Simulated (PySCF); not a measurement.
Isomers of [C4H7S]-.

All values: PBE0/pcSseg-1 (PySCF) at PBE0-D3(BJ)/def2-SVP geometries, gas phase, one conformer each.

Question: Rank by the highest IAO charge on any atom, highest value first.
A. `[CH2:1]=[C:2]([CH3:3])[CH2:4][S-:5]` (charge -1) with C1–C2–C4–S5 -120°
B. `C/C=C(/C)[S-]`
C. `[CH3:1]/[CH:2]=[CH:3]/[CH2:4][S-:5]` (charge -1) with C2–C3–C4–S5 -118°

Answer: A (+0.169 e), B (+0.153 e), C (+0.127 e).

Question: Rank by the highest Hirshfeld charge on any atom, lowest value first.
A. `C/C=C(/C)[S-]`
B. `[CH3:1]/[CH:2]=[CH:3]\[CH2:4][S-:5]` (charge -1) with C2–C3–C4–S5 -115°
C. `C[C@@H]1C[C@H]1[S-]`

Answer: A (+0.012 e), C (+0.024 e), B (+0.035 e).

Question: Rank by the lowest IAO charge on any atom, highest value first.
A. `C[C@@H]1C[C@H]1[S-]`
B. `C/C=C(/C)[S-]`
C. `[CH2:1]=[CH:2][CH2:3][CH2:4][S-:5]` (charge -1) with C1–C2–C3–C4 120°, C2–C3–C4–S5 178°
D. `C[C@@H]1C[C@@H]1[S-]`
E. `[CH3:1][CH2:2]/[CH:3]=[CH:4]\[S-:5]` (charge -1) with C1–C2–C3–C4 -78°

Answer: E (-0.598 e), B (-0.625 e), D (-0.719 e), A (-0.740 e), C (-0.774 e).

All values together:

```tsv
SMILES	HOMO (eV)	LUMO (eV)	lowest IAO charge (e)	highest IAO charge (e)	lowest Hirshfeld charge (e)	highest Hirshfeld charge (e)
C=C[C@H](C)[S-]	0.20	4.82	-0.733 (S)	+0.126 (H)	-0.621 (S)	+0.017 (H)
CC/C=C\[S-]	0.09	5.28	-0.598 (S)	+0.153 (H)	-0.537 (S)	+0.016 (H)
C[C@@H]1C[C@H]1[S-]	0.61	5.30	-0.740 (S)	+0.131 (H)	-0.667 (S)	+0.024 (H)
C[C@@H]1C[C@@H]1[S-]	0.47	5.43	-0.719 (S)	+0.157 (H)	-0.616 (S)	+0.014 (H)
C/C=C\C[S-]	0.46	4.95	-0.746 (S)	+0.138 (H)	-0.675 (S)	+0.035 (H)
C=CCC[S-]	0.52	3.83	-0.774 (S)	+0.135 (H)	-0.684 (S)	+0.028 (H)
C/C=C(\C)[S-]	0.29	5.28	-0.610 (S)	+0.138 (H)	-0.576 (S)	+0.015 (H)
CC/C=C/[S-]	0.18	4.93	-0.590 (S)	+0.128 (H)	-0.591 (S)	+0.023 (H)
C=C(C)C[S-]	0.40	4.72	-0.751 (S)	+0.169 (H)	-0.645 (S)	+0.022 (H)
C/C=C(/C)[S-]	0.14	5.69	-0.625 (S)	+0.153 (H)	-0.546 (S)	+0.012 (H)
C/C=C/C[S-]	0.47	4.92	-0.748 (S)	+0.127 (H)	-0.675 (S)	+0.029 (H)
C=C([S-])CC	0.06	5.30	-0.615 (S)	+0.150 (H)	-0.542 (S)	+0.017 (H)
```

Conformers: `[CH2:1]=[CH:2][C@H:3]([CH3:4])[S-:5]` (charge -1) with C1–C2–C3–C4 -120°; `[CH3:1][CH2:2]/[CH:3]=[CH:4]\[S-:5]` (charge -1) with C1–C2–C3–C4 -78°; `[CH3:1]/[CH:2]=[CH:3]\[CH2:4][S-:5]` (charge -1) with C2–C3–C4–S5 -115°; `[CH2:1]=[CH:2][CH2:3][CH2:4][S-:5]` (charge -1) with C1–C2–C3–C4 120°, C2–C3–C4–S5 178°; `[CH3:1][CH2:2]/[CH:3]=[CH:4]/[S-:5]` (charge -1) with C1–C2–C3–C4 116°; `[CH2:1]=[C:2]([CH3:3])[CH2:4][S-:5]` (charge -1) with C1–C2–C4–S5 -120°; `[CH3:1]/[CH:2]=[CH:3]/[CH2:4][S-:5]` (charge -1) with C2–C3–C4–S5 -118°; `[CH2:1]=[C:2]([S-:3])[CH2:4][CH3:5]` (charge -1) with C1–C2–C4–C5 -120°.

Time and hardware: 11 timed runs behind this (PBE0/pcSseg-1 NMR shielding; inputs of 12 atoms) took 7.3 to 17 s of wall time each (median 9.4 s), on one thread (processor not recorded).
